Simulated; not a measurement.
Input for the program: R-SVWN5/def2-TZVPP on CH4O (SMILES CO), a point of a torsion scan.

Input:
```yaml
crystal:
  periodic: [false, false, false]
  atoms:
    - {symbol: C, position_ang: [-0.37246158, -0.02538526, 0.00942105]}
    - {symbol: O, position_ang: [0.92916928, -0.43553241, -0.35370121]}
    - {symbol: H, position_ang: [-0.54889673, -0.09995649, 1.08313529]}
    - {symbol: H, position_ang: [-1.11494734, -0.64502135, -0.50546977]}
    - {symbol: H, position_ang: [-0.50368512, 1.01116101, -0.30449565]}
    - {symbol: H, position_ang: [1.33120916, -0.92055707, 0.37094404]}
basis:
  gaussian:
    orbitals: def2-TZVPP
hamiltonian:
  xc: {name: SVWN5}
scf: {lower_state_search: off}
```

### Question
Give the final energy of this run.

### Answer
-114.8382 hartree.
